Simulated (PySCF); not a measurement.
# EPR parameters of C3H4Cl

C₃H₄Cl (doublet state).
Geometry (GFN2-xTB, Å), atoms numbered from 1 in this order:
```xyz
8
C3H4Cl angstrom
C      1.465   -0.356   -0.098
C      0.322    0.029    0.347
C     -1.031    0.331    0.332
Cl    -1.815   -0.003   -1.432
H      1.620   -0.686   -1.123
H      2.352   -0.379    0.520
H     -1.644   -0.310    0.961
H     -1.260    1.384    0.469
```

The hyperfine couplings belong to this conformer and change with its torsions.

The species is `C=[C]CCl` [radical].

Computed with PySCF, UKS B3LYP, pcH-1 on C Cl H, non-relativistic, mean-field spin-orbit, GIAO. One conformer (not necessarily the lowest) at the GFN2-xTB geometry, without solvent, vibrations or thermal averaging. A GFN2-xTB geometry isn't a minimum of the functional, and hyperfine couplings can be far from their values at a DFT geometry. Stability of the SCF solution: not tested.

```json
{
 "g1, g2, g3": "2.00195, 2.00716, 2.00772",
 "g_iso": "2.00561",
 "Form of g": "close to axial: the two nearest values differ by 10 % of g3 − g1",
 "⟨S²⟩": "0.7605 (exact 0.7500)",
 "α and β electrons": "20, 19",
 "HOMO–LUMO gap, α and β orbitals": "6.12, 4.62 eV",
 "Total energy": "-576.83952 Eh",
 "Basis functions": "150"
}
```

Isotropic coupling and dipolar principal values T1 to T3, in MHz:

```
atom  isotope  a_iso  of which spin–orbit     T1     T2     T3  Mulliken spin population
  C1      13C  -34.8                  0.0  -14.2    3.1   11.1                     -0.15
  C2      13C  125.2                 -0.1  -73.1  -56.1  129.2                      0.84
  C3      13C   67.1                 -0.1   -8.3    0.6    7.6                     -0.07
 Cl4     35Cl   43.8                  2.3  -45.7  -44.5   90.2                      0.23
  H5       1H  165.3                  0.0   -4.3   -1.8    6.1                      0.08
  H6       1H  128.2                  0.0   -5.1   -3.9    9.0                      0.05
  H7       1H   21.8                  0.0   -7.1   -2.0    9.1                      0.01
  H8       1H   21.5                  0.0   -7.1   -2.0    9.1                      0.01
```

The Mulliken spin populations are largest on C2 (+0.84), Cl4 (+0.23), C1 (-0.15) and H5 (+0.08). The positive populations add up to 1.21 and the negative ones to -0.21, together 2S = 1.

Under fast tumbling the dipolar parts average out, and these isotropic splittings remain: 1 × 1H (H5, I = 1/2, 2 lines) with 5.89 mT, 1 × 1H (H6, I = 1/2, 2 lines) with 4.57 mT, 1 × 35Cl (Cl4, I = 3/2, 4 lines) with 1.56 mT and 2 × 1H (H7/H8, I = 1/2, 3 lines) with 0.77 mT.

Means are taken over nuclei equivalent by connectivity, which assumes that they swap fast.

Main isotope only: 35Cl (natural samples also hold 24 % 37Cl, magnetic too, which adds its own pattern).

The 13C coupling of C2 (125.2 MHz) shows only in satellite lines or after enrichment, since that isotope makes up about 1.07 % of natural carbon.

Examples of negative spin density at the nucleus (bohr⁻³): C1 (-0.0309).

Time and hardware: the PySCF run behind this (8 atoms in its input) took 14 s of wall time on one thread of Arm Neoverse V2, with a peak memory of 0.5 GiB. The host was shared with other jobs, which can slow a run.
